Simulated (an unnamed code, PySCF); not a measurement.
The pair A = H2O (SMILES O) (first 3 atoms), B = CH4O (SMILES CO); geometry from B3LYP-D3(BJ)/def2-TZVP.
(charge 0, multiplicity 1):
```xyz
9

O      0.14488    -0.00836    -0.15267
H     -0.32317    -0.70631    -0.62398
H     -0.14575     0.81884    -0.55223
C      0.64971    -0.25063     3.43851
O     -0.51654    -0.06248     2.66025
H      1.15171    -1.20006     3.21446
H      0.34596    -0.26628     4.48564
H      1.37517     0.56155     3.30555
H     -0.26326    -0.04801     1.72473
```

Correlated levels freeze the cores. CBS: X⁻³ extrapolation of the correlation energy, Hartree–Fock from the larger set. MP2 and its Hartree–Fock in aug-cc-pVTZ are density fitted.

The values were computed with the unnamed code; PySCF for the dispersion terms.

The monomers are drawn apart, rigid, along the line of their centres of mass. Counterpoise-corrected interaction energies (kcal/mol):

```json
[
 {"level": "PBE/def2-TZVPPD", "R = 3.992 Å": "-2.8561", "R = 4.760 Å": "-1.3372"},
 {"level": "PBE-D3(BJ)/def2-TZVPPD", "R = 3.992 Å": "-3.1376", "R = 4.760 Å": "-1.4596"},
 {"level": "wB97M-V/def2-TZVPPD", "R = 3.992 Å": "-2.9478", "R = 4.760 Å": "-1.4052"},
 {"level": "MP2/CBS(aug-cc-pVDZ, aug-cc-pVTZ) + ΔCCSD(T)/aug-cc-pVDZ", "R = 3.992 Å": "-2.9424", "R = 4.760 Å": "-1.3909"}
]
```

Q: R is the distance of the centres of mass. Find the local exponent m of E ∝ R⁻ᵐ between the two points.

A: 
m = ln(E₁/E₂)/ln(R₂/R₁): PBE/def2-TZVPPD 4.3; PBE-D3(BJ)/def2-TZVPPD 4.3; wB97M-V/def2-TZVPPD 4.2; MP2/CBS(aug-cc-pVDZ, aug-cc-pVTZ) + ΔCCSD(T)/aug-cc-pVDZ 4.3. For scale, two fixed dipoles give m = 3, dipole and quadrupole 4, quadrupoles 5, and dispersion or dipole-induced dipole 6 at long range; at these distances several terms mix, and what is left of overlap and damping shifts m, so it need not match one of them.
